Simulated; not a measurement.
Wurtzite ZnSe (metastable phase) was calculated with PBE (plane waves, PAW).

Settings: plane-wave cutoff 520 eV, 12×12×6 k mesh (along the axes of the cell as run), Fermi–Dirac smearing 0.01 eV, scalar-relativistic PAW data made under PBE.

Properties against volume:

Shape and atoms are relaxed at each volume.

```tsv
V (Å³/atom)	P (GPa)	direct gap at Γ (eV)	c (Å)	a (Å)
22.630	2.53	1.354	6.562	3.991
23.102	1.20	1.272	6.604	4.019
23.573	0.01	1.192	6.647	4.047
24.045	-1.06	1.113	6.691	4.074
24.516	-2.02	1.040	6.730	4.102
```

A straight line through the gaps at Γ against ln V gives a volume deformation potential dE_g(Γ)/d ln V of -3.9 eV: the gap at Γ widens under compression.

Note: the volume lies 5 % above that of the published cell; the bulk modulus comes from volumes at which shape and atoms were relaxed.

Spin–orbit coupling is not included.

The program is an electronic-structure code.
